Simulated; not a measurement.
in.yaml

```yaml
crystal:
  periodic: [false, false, false]
  atoms:
    - {symbol: Ge, position_ang: [0.000000, -0.007095, 1.164919]}
    - {symbol: Ge, position_ang: [0.000000, -0.054618, -1.239682]}
    - {symbol: H, position_ang: [0.000000, 4.182784, 4.536536]}
    - {symbol: H, position_ang: [0.000000, -1.275521, 2.052295]}
    - {symbol: H, position_ang: [0.000000, 1.540244, -1.200781]}
basis:
  gaussian: {orbitals: cc-pVDZ}
magnetization: {spin_polarized: false, initial_magnetization: 1}
correlation: {method: ccsdt_q, electrons: outside_noble_gas}
```

```sh
$ dft run in.yaml --threads 1 --pin off --events-out ev --progress --plain --max-ram 2393MiB
```

Problem. Roughly how long does this take on 1 thread of AMD EPYC 9R14, shared host, and how much host memory?

Solution. 66 s wall and 0.58 GiB.

```
1347 factors; integrals over basis functions are off by at most 1.6e-7 eV
mean field evaluation 1: about -112981.0130 eV, gradient 1.5e1 eV
mean field evaluation 2: about -112981.0305 eV, gradient 1.5e1 eV
mean field evaluation 4: about -112987.2402 eV, gradient 6.1e0 eV
mean field evaluation 8: about -112987.6768 eV, gradient 9.8e-1 eV
mean field evaluation 16: about -112987.6941 eV, gradient 4.9e-6 eV
mean field evaluation 32: about -112987.2183 eV, gradient 6.1e0 eV
mean field evaluation 64: about -112984.4621 eV, gradient 1.9e-1 eV
mean field evaluation 96: about -112987.6045 eV, gradient 4.1e-2 eV
mean field evaluation 128: about -112987.6519 eV, gradient 8.6e-1 eV
mean field evaluation 160: about -112987.6902 eV, gradient 5.5e-1 eV
...
cycle  14  -6.27523029 eV  change   -2.9e-4 eV  update   1.3e-4
cycle  15  -6.27515096 eV  change    7.9e-5 eV  update   6.3e-5
cycle  16  -6.27510344 eV  change    4.8e-5 eV  update   3.5e-5
cycle  17  -6.27508557 eV  change    1.8e-5 eV  update   2.0e-5
cycle  18  -6.27507968 eV  change    5.9e-6 eV  update   1.0e-5
cycle  19  -6.27508331 eV  change   -3.6e-6 eV  update   5.4e-6
cycle  20  -6.27509054 eV  change   -7.2e-6 eV  update   3.2e-6
cycle  21  -6.27509285 eV  change   -2.3e-6 eV  update   1.8e-6
cycle  22  -6.27509332 eV  change   -4.7e-7 eV  update   1.1e-6
cycle  23  -6.27509372 eV  change   -3.9e-7 eV  update   8.6e-7
perturbative correction -0.04039841 eV, -0.0014846140 hartree
Total energy: -112994.00962881 eV, -4152.4532637682 hartree
```
